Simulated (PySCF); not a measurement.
2,2-dimethylthiirane, C4H8S.
Atom-mapped SMILES: `[CH3:1][C:2]1([CH3:3])[CH2:4][S:5]1` (hydrogens: H6, H7, H8 on C1; H9, H10, H11 on C3; H12, H13 on C4)

The same species was optimised twice, with GFN2-xTB and with PBE0-D3(BJ)/def2-SVP (PySCF), and the same property calculations (PySCF, gas phase) were run on both structures.

```json
{"coordinate": "C3–H11 (Å)", "GFN2-xTB": "1.090", "PBE0-D3(BJ)/def2-SVP": "1.104", "change": "+0.014"}
{"coordinate": "C4–H12 (Å)", "GFN2-xTB": "1.082", "PBE0-D3(BJ)/def2-SVP": "1.096", "change": "+0.014"}
{"coordinate": "C1–H6 (Å)", "GFN2-xTB": "1.090", "PBE0-D3(BJ)/def2-SVP": "1.104", "change": "+0.014"}
{"coordinate": "C4–H13 (Å)", "GFN2-xTB": "1.082", "PBE0-D3(BJ)/def2-SVP": "1.096", "change": "+0.014"}
{"coordinate": "C1–H8 (Å)", "GFN2-xTB": "1.088", "PBE0-D3(BJ)/def2-SVP": "1.100", "change": "+0.012"}
{"coordinate": "C3–H10 (Å)", "GFN2-xTB": "1.088", "PBE0-D3(BJ)/def2-SVP": "1.100", "change": "+0.012"}
{"coordinate": "C1–H7 (Å)", "GFN2-xTB": "1.087", "PBE0-D3(BJ)/def2-SVP": "1.099", "change": "+0.012"}
{"coordinate": "C3–H9 (Å)", "GFN2-xTB": "1.087", "PBE0-D3(BJ)/def2-SVP": "1.099", "change": "+0.012"}
{"coordinate": "C2–S5 (Å)", "GFN2-xTB": "1.823", "PBE0-D3(BJ)/def2-SVP": "1.833", "change": "+0.010"}
{"coordinate": "C4–S5 (Å)", "GFN2-xTB": "1.804", "PBE0-D3(BJ)/def2-SVP": "1.812", "change": "+0.008"}
{"coordinate": "C2–C3 (Å)", "GFN2-xTB": "1.508", "PBE0-D3(BJ)/def2-SVP": "1.510", "change": "+0.002"}
{"coordinate": "C1–C2 (Å)", "GFN2-xTB": "1.508", "PBE0-D3(BJ)/def2-SVP": "1.509", "change": "+0.001"}
{"coordinate": "C2–C4 (Å)", "GFN2-xTB": "1.483", "PBE0-D3(BJ)/def2-SVP": "1.482", "change": "-0.001"}
{"coordinate": "S5–C4–H12 (°)", "GFN2-xTB": "114.7", "PBE0-D3(BJ)/def2-SVP": "115.6", "change": "+0.9"}
{"coordinate": "S5–C4–H13 (°)", "GFN2-xTB": "114.8", "PBE0-D3(BJ)/def2-SVP": "115.6", "change": "+0.8"}
{"coordinate": "C2–C4–H13 (°)", "GFN2-xTB": "118.9", "PBE0-D3(BJ)/def2-SVP": "118.1", "change": "-0.8"}
{"coordinate": "H6–C1–H8 (°)", "GFN2-xTB": "108.5", "PBE0-D3(BJ)/def2-SVP": "107.8", "change": "-0.7"}
{"coordinate": "C2–C4–H12 (°)", "GFN2-xTB": "118.9", "PBE0-D3(BJ)/def2-SVP": "118.2", "change": "-0.7"}
{"coordinate": "H10–C3–H11 (°)", "GFN2-xTB": "108.5", "PBE0-D3(BJ)/def2-SVP": "107.8", "change": "-0.7"}
{"coordinate": "C2–C3–H9 (°)", "GFN2-xTB": "110.7", "PBE0-D3(BJ)/def2-SVP": "111.2", "change": "+0.5"}
{"coordinate": "C2–C1–H7 (°)", "GFN2-xTB": "110.8", "PBE0-D3(BJ)/def2-SVP": "111.2", "change": "+0.4"}
```

Rotational constants: A = 5573, B = 3521, C = 3043 MHz (GFN2-xTB) against A = 5545, B = 3491, C = 3015 MHz (PBE0-D3(BJ)/def2-SVP). Point groups within 0.08 Å: Cs and Cs.

On the GFN2-xTB structure: HOMO (eV) -6.38 [PBE0/pcSseg-1]; LUMO (eV) 0.42 [PBE0/pcSseg-1]; dipole (D) 2.22 [PBE0/pcSseg-1]; GIAO shielding of C1/C3 (mean) (ppm) 155.9 [PBE0/pcSseg-1]; GIAO shielding of C2 (ppm) 144.2 [PBE0/pcSseg-1]; GIAO shielding of C4 (ppm) 150.0 [PBE0/pcSseg-1]; GIAO shielding of S5 (ppm) 641.2 [PBE0/pcSseg-1].

Problem. What do these properties become on the PBE0-D3(BJ)/def2-SVP structure?

Solution. 
| property | level | on GFN2-xTB | on PBE0-D3(BJ)/def2-SVP | change |
| --- | --- | --- | --- | --- |
| HOMO (eV) | PBE0/pcSseg-1 | -6.38 | -6.41 | -0.03 |
| LUMO (eV) | PBE0/pcSseg-1 | 0.42 | 0.34 | -0.08 |
| dipole (D) | PBE0/pcSseg-1 | 2.22 | 2.24 | +0.02 |
| energy, GFN2-xTB geometry as zero (kcal/mol) | PBE0/pcSseg-1 | 0.0 | -0.3 | -0.3 |
| GIAO shielding of C1/C3 (mean) (ppm) | PBE0/pcSseg-1 | 155.9 | 153.8 | -2.1 |
| GIAO shielding of C2 (ppm) | PBE0/pcSseg-1 | 144.2 | 142.5 | -1.7 |
| GIAO shielding of C4 (ppm) | PBE0/pcSseg-1 | 150.0 | 145.8 | -4.2 |
| GIAO shielding of S5 (ppm) | PBE0/pcSseg-1 | 641.2 | 640.6 | -0.6 |

The heavy atoms differ by 0.007 Å rms after alignment. Among all bonds C1–H6, C3–H11, C4–H12 and C4–H13 change most and about equally (+0.014 Å). Changes are differences of the printed values. Neither structure is proved a minimum here.

Wall time of the runs with 13 atoms in the input: PBE0/pcSseg-1 NMR shielding (2 runs), 11 to 12 s each; PBE0-D3(BJ)/def2-SVP geometry optimisation, 21 s. They ran on one thread (processor not recorded). Each time covers all that its run computed.
